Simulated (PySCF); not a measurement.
Isomers of C6H8 (triplet state), one GFN2-xTB conformer each. Single-point energies are computed at B3LYP/pcH-1 (PySCF, gas phase, no added dispersion term), electronic only. GFN2-xTB treats the open shell by occupation alone, and not every SCF solution was tested for stability.

```
              SMILES  GFN2-xTB relative energy (kJ/mol)
[CH2]C(=C)C([CH2])=C                              120.2
     C=C1[CH]CC[CH]1                                0.0
```

Conformers: `[CH2:1][C:2](=[CH2:3])[C:4]([CH2:5])=[CH2:6]` (triplet state) with H–C1–C2–C3 179° and 1°, C2–C4–C5–H -179° and -1°.

Question: What does B3LYP/pcH-1 give for the same structures?

Answer: 
```tsv
SMILES	B3LYP/pcH-1 E (Eh)	B3LYP/pcH-1 (kJ/mol)	GFN2-xTB (kJ/mol)	point group
C=C1[CH]CC[CH]1	-233.37476	0.0	0.0	C2v
[CH2]C(=C)C([CH2])=C	-233.34768	71.1	120.2	D2
```

Both levels put the same isomer lowest.

Timing: of two timed runs behind this (inputs of 14 atoms), the shorter took 39 s of wall time and the longer 70 s, on one thread of Arm Neoverse V2 (where recorded). Some hosts were shared, so the times are rough.
